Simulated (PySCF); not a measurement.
Work out the structure from these simulated measurements.

Elements present: C, H and O. Monoisotopic mass: 76.0524 u.

- Polarisability: 48.0 au [CAM-B3LYP/def2-SVPD]
- Triplet: lowest triplet excitation (Tamm–Dancoff): 6.75 eV [TDA CAM-B3LYP/def2-SVPD]
- Dipole: 2.72 D [CAM-B3LYP/def2-SVPD]
- Rotational structure: rotational constants A, B, C: 7.633, 3.991, 2.916 GHz [GFN2-xTB]
- XPS: C1s 290.8, C1s 292.0 (×2), O1s 538.2 (×2) eV [ΔSCF SCAN, pcX-2 on the ionised atom, pcseg-1 elsewhere, spin-free X2C]
- UV, first state: lowest singlet excitation: 7.02 eV (176 nm, f = 0.007) [TDDFT CAM-B3LYP/def2-SVPD]

Gas-phase values; electronic properties from PySCF, density fitting. Levels stand in brackets. The structure is a single GFN2-xTB conformer in the gas phase; no vibrational or solvent corrections.

Task: Which formula fits the mass and the elements?

Result: C3H8O2 (calculated 76.0524). No other formula that holds each of these elements comes within 0.0003 u with a fitting electron parity and a possible valence count.

Task: Give a SMILES that accounts for the data.

Result: Numbering: `[OH:1][CH2:2][CH2:3][CH2:4][OH:5]`. Its formula, C3H8O2, gives 0 degrees of unsaturation, so no ring and no π bond. The core levels belong to: C1s 290.8 eV, chain CH2 carbon [C3]; C1s 292.0 eV, carbinol carbon (C–OH) [C2/C4]; O1s 538.2 eV, alcohol oxygen [O1/O5]. One atom of each topological class was ionised and stands for its class. By its constants the optimised geometry is an asymmetric top. Structure: `OCCCO` (1,3-propanediol). Computed isomers that give other values at the same levels: `COCCO` (rotational constant A: 13.475 GHz; this holds for the one conformer computed); `COCOC` (lowest singlet excitation: 7.72 eV (161 nm, f = 0.006)). The assignments are read from this structure; whether some other isomer fits the data as well wasn't checked.

Conformer computed: `[OH:1][CH2:2][CH2:3][CH2:4][OH:5]`: O1–C2–C3–C4 66°, C2–C3–C4–O5 -62°, H–O1–C2–C3 -53°, H–O5–C4–C3 -62°.

Run times: 4 timed runs behind this (inputs of 13 atoms) took 13 to 16 s of wall time each, on one thread of Intel Xeon Platinum 8488C (where recorded). Some hosts were shared, so the times are rough.
